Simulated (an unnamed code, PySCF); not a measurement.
System: trimethylborane, C₃H₉B, net charge 0, singlet state. 
Geometry from a B3LYP-D3(BJ)/def2-TZVP (unnamed code) optimisation:
SMILES: CB(C)C
```xyz
13

B      0.0029    -0.0013     0.0041
C      1.5300    -0.2716    -0.2460
C     -0.5365     1.4733     0.0642
C     -0.9922    -1.2029     0.1837
H      1.7766     0.0686    -1.2611
H      1.8365    -1.3160    -0.1658
H      2.1589     0.3339     0.4147
H      0.2301     2.2497     0.0855
H     -1.2089     1.6186     0.9163
H     -1.1622     1.6469    -0.8214
H     -2.0504    -0.9423     0.1221
H     -0.7843    -2.0250    -0.5076
H     -0.8195    -1.6206     1.1860
```
Charge 0, spin multiplicity 1.


Quantity: enthalpy of formation at 298 K (from the atomisation energy, B3LYP-D3(BJ)/def2-TZVP harmonic zero-point and thermal terms from the unnamed code, and the atoms' enthalpies of formation in the G2/97 table, which holds older values for B and Si; no spin-orbit terms, and no core term in the frozen-core levels), in kcal/mol. Correlated levels leave the core frozen unless marked. UHF or UKS for open shells. Spin-orbit coupling is left out. Non-relativistic. The coupled-cluster limit lacks core correlation, which all-electron functionals hold. CBS marks a two-point X^-3 extrapolation of the correlation energy; Hartree-Fock from the larger set. [CCSD(T)-MP2]/basis is that difference in the basis named.

| level | program | enthalpy of formation at 298 K (kcal/mol) | minus last row |
|---|---|---|---|
| BLYP-D3(BJ)/def2-TZVPD | unnamed code + dftd3 | -19.1 | 4.5 |
| B3LYP/def2-TZVPD | unnamed code | -21.5 | 2.1 |
| PBE0-D3(BJ)/def2-TZVP | unnamed code + dftd3 | -32.7 | -9.1 |
| TPSSh-D4/def2-TZVPD | PySCF + dftd4 | -35.8 | -12.2 |
| CCSD/cc-pVTZ | unnamed code | 11.2 | 34.8 |
| CCSD(T)/6-31G | unnamed code | 118.5 | 142.1 |
| CCSD(T)/6-31G* | unnamed code | 73.2 | 96.8 |
| CCSD(T)/cc-pVDZ | unnamed code | 53.3 | 76.9 |
| CCSD(T)/aug-cc-pVTZ | unnamed code | -4.1 | 19.5 |
| RI-MP2/CBS(aug-cc-pVTZ,aug-cc-pVQZ)+[CCSD(T)-MP2]/aug-cc-pVTZ | unnamed code | -23.6 | 0.0 |
